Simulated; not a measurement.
**doublet SiH3: levels of theory compared**

We compute a comparison of 6 runs (U-r2SCAN/6-31G, U-revPBE/3-21G, UCAM-B3LYP/6-31G, UHSE06/3-21G, USVWN5/3-21G, FCI/6-31G) of doublet SiH3. 

Program for the calculation: unnamed code.

2 further runs of the same task are left out: 2 set aside as unsound or not needed.

### 1 The molecule

The species is SiH3 (4 atoms), meant as a doublet with charge 0. SMILES of the parent species: `[SiH3-]`. The shape is that of a PBE0-D4/def2-TZVPD optimisation. That shape belongs to the parent species and isn't relaxed for this state.

Bond lengths: Si1–H2 1.546 Å, Si1–H3 1.546 Å, Si1–H4 1.546 Å. Angles: H2–Si1–H3 94.1°, H2–Si1–H4 94.1°, H3–Si1–H4 94.1°.

### 2 The energy at U-r2SCAN/6-31G (run 1)

File input.yaml:

```yaml
crystal:
  periodic: [false, false, false]
  atoms:
    - {symbol: Si, position_ang: [0.539700, -0.050700, -0.300900]}
    - {symbol: H, position_ang: [0.426600, 0.622300, 1.085900]}
    - {symbol: H, position_ang: [-0.298500, -1.283700, 0.106800]}
    - {symbol: H, position_ang: [-0.667800, 0.712200, -0.891800]}
basis:
  gaussian:
    orbitals: 6-31G
magnetization:
  spin_polarized: true
  initial_magnetization: 1
hamiltonian:
  xc: r2scan
accuracy: high
```

Launch:

```
$ dft run input.yaml --threads 1 --pin off --max-ram 2610MiB --events-out events.jsonl --progress --plain --runs-dir runs
```

Standard output:

```text
Warning: RAYON_NUM_THREADS=1 ignored (pool sized by the plan → 1); use --threads N
Functional definition: r2SCAN
  name "r2SCAN"
  parameter k0 = 0.174
  parameter k1 = 0.065
  parameter a1 = 4.9479
  exchange = r2scan_x(k0 = k0, k1 = k1, a1 = a1)
  correlation = r2scan_c
414 factors; integrals over basis functions are off by at most 3.8e-9 eV
mean field evaluation 1: about -7921.9910 eV, gradient 4.6e0 eV
mean field evaluation 2: about -7922.1393 eV, gradient 2.5e0 eV
mean field evaluation 4: about -7922.2071 eV, gradient 1.1e-1 eV
mean field evaluation 8: about -7922.2026 eV, gradient 4.4e-3 eV
mean field evaluation 16: about -7922.2026 eV, gradient 1.1e-7 eV
mean field -7922.20261595 eV, -291.1355762745 hartree, gradient 1.9e-8 eV, S^2 0.752632; 0 other end points of the search recorded, 0 dependent functions left out
reference -7922.20261804 eV, -291.1355763513 hartree; 9, 8 occupied and 10, 11 virtual orbitals, 414 factors
Total energy: -7922.20261804 eV, -291.1355763513 hartree
```

Run time: 2 s. Hardware: 1 thread of Intel Xeon Platinum 8488C (Sapphire Rapids), shared host; peak memory 0.19 GiB.

### 3 A single-point energy at U-revPBE/3-21G (run 2)

File molecule.yaml:

```yaml
crystal:
  periodic: [false, false, false]
  atoms:
    - {symbol: Si, position_ang: [0.539700, -0.050700, -0.300900]}
    - {symbol: H, position_ang: [0.426600, 0.622300, 1.085900]}
    - {symbol: H, position_ang: [-0.298500, -1.283700, 0.106800]}
    - {symbol: H, position_ang: [-0.667800, 0.712200, -0.891800]}
basis:
  gaussian:
    orbitals: 3-21G.json
magnetization:
  spin_polarized: true
  initial_magnetization: 1
hamiltonian:
  xc: {name: revPBE}
accuracy: high
```

The basis set 3-21G is read from a file made from the Basis Set Exchange's data (not shown).

Launch:

```
$ dft run molecule.yaml --threads 1 --pin off --max-ram 2610MiB --events-out events.jsonl --progress --plain --runs-dir runs
```

Standard output:

```text
Warning: RAYON_NUM_THREADS=1 ignored (pool sized by the plan → 1); use --threads N
Functional definition: revPBE
  name "revPBE"
  parameter kappa = 1.245
  parameter beta = 0.06672455060314922
  exchange = pbe_x(kappa = kappa, mu = beta*pi^2/3)
  correlation = pbe_c(beta = beta)
377 factors; integrals over basis functions are off by at most 4.0e-9 eV
mean field evaluation 1: about -7880.1594 eV, gradient 5.5e0 eV
mean field evaluation 2: about -7880.2638 eV, gradient 4.4e0 eV
mean field evaluation 4: about -7880.4613 eV, gradient 9.4e-2 eV
mean field evaluation 8: about -7880.4512 eV, gradient 7.4e-4 eV
mean field evaluation 16: about -7880.4512 eV, gradient 4.9e-8 eV
mean field -7880.45120067 eV, -289.6012400631 hartree, gradient 4.9e-8 eV, S^2 0.751633; 0 other end points of the search recorded, 0 dependent functions left out
reference -7880.45120371 eV, -289.6012401748 hartree; 9, 8 occupied and 10, 11 virtual orbitals, 377 factors
Total energy: -7880.45120371 eV, -289.6012401748 hartree
```

It took 0.7 s on 1 thread of Intel Xeon Platinum 8488C (Sapphire Rapids), shared host; peak memory 0.12 GiB.

Runs 3 to 5 aren't shown in full; the table further down has their settings and results.

### 4 A single-point energy at FCI/6-31G (run 6)

File input.yaml:

```yaml
basis:
  gaussian: {orbitals: 6-31G}
crystal:
  periodic: [false, false, false]
  atoms:
    - {symbol: Si, position_ang: [0.539700, -0.050700, -0.300900]}
    - {symbol: H, position_ang: [0.426600, 0.622300, 1.085900]}
    - {symbol: H, position_ang: [-0.298500, -1.283700, 0.106800]}
    - {symbol: H, position_ang: [-0.667800, 0.712200, -0.891800]}
magnetization: {spin_polarized: true, initial_magnetization: 1}
correlation: {method: fci, frozen_orbitals: {H: 0, Si: 5}}
accuracy: high
```

Launch:

```
$ dft run input.yaml --threads 1 --pin off --max-ram 2610MiB --events-out events.jsonl --progress --plain --runs-dir runs
```

Standard output:

```text
Warning: RAYON_NUM_THREADS=1 ignored (pool sized by the plan → 1); use --threads N
Functional definition: HF
  name "HF"
  exchange = exact_x
  correlation = 0
414 factors; integrals over basis functions are off by at most 3.8e-9 eV
mean field evaluation 1: about -7905.7260 eV, gradient 5.1e0 eV
mean field evaluation 2: about -7905.7286 eV, gradient 5.1e0 eV
mean field evaluation 4: about -7906.0786 eV, gradient 4.9e-1 eV
mean field evaluation 8: about -7906.0887 eV, gradient 9.1e-3 eV
mean field -7906.08872558 eV, -290.5434017257 hartree, gradient 8.6e-8 eV, S^2 0.753879; 0 other end points of the search recorded, 0 dependent functions left out
mean field evaluation 16: about -7906.0716 eV, gradient 1.6e-1 eV
5 core orbitals not correlated: weight in the atoms' cores, before any rotation towards them, 1.000 or more for the frozen orbitals, at most 0.000 for the correlated occupied ones
reference -7906.07164263 eV, -290.5427739389 hartree; 4, 3 occupied and 10, 11 virtual orbitals, 414 factors
state -7908.10258429 eV, -290.6174096683 hartree
Total energy: -7908.10258429 eV, -290.6174096683 hartree
```

It took 1.6 s on 1 thread of Intel Xeon Platinum 8488C (Sapphire Rapids), shared host; peak memory 0.12 GiB.

### 5 All runs side by side

```
run             level  frozen core orbitals  energy (Eh)   ⟨S²⟩  wall time
  1    U-r2SCAN/6-31G                     –  -291.135576  0.753        2 s
  2    U-revPBE/3-21G                     –  -289.601240  0.752      0.7 s
  3  UCAM-B3LYP/6-31G                     –  -291.160621  0.751      1.4 s
  4      UHSE06/3-21G                     –  -289.525678  0.751      1.1 s
  5      USVWN5/3-21G                     –  -288.464638  0.751     0.44 s
  6         FCI/6-31G                     5  -290.617410      –      1.6 s
```

### 6 Outcome

| quantity | value |
| --- | --- |
| run 6: total energy | -290.61741 Eh |
| run 6: correlation energy (5 core orbitals frozen) | -74.6 mEh |

**Reading.** Totals of different functionals can't be ranked against each other. All runs together took 7.1 s, the longest 2 s.
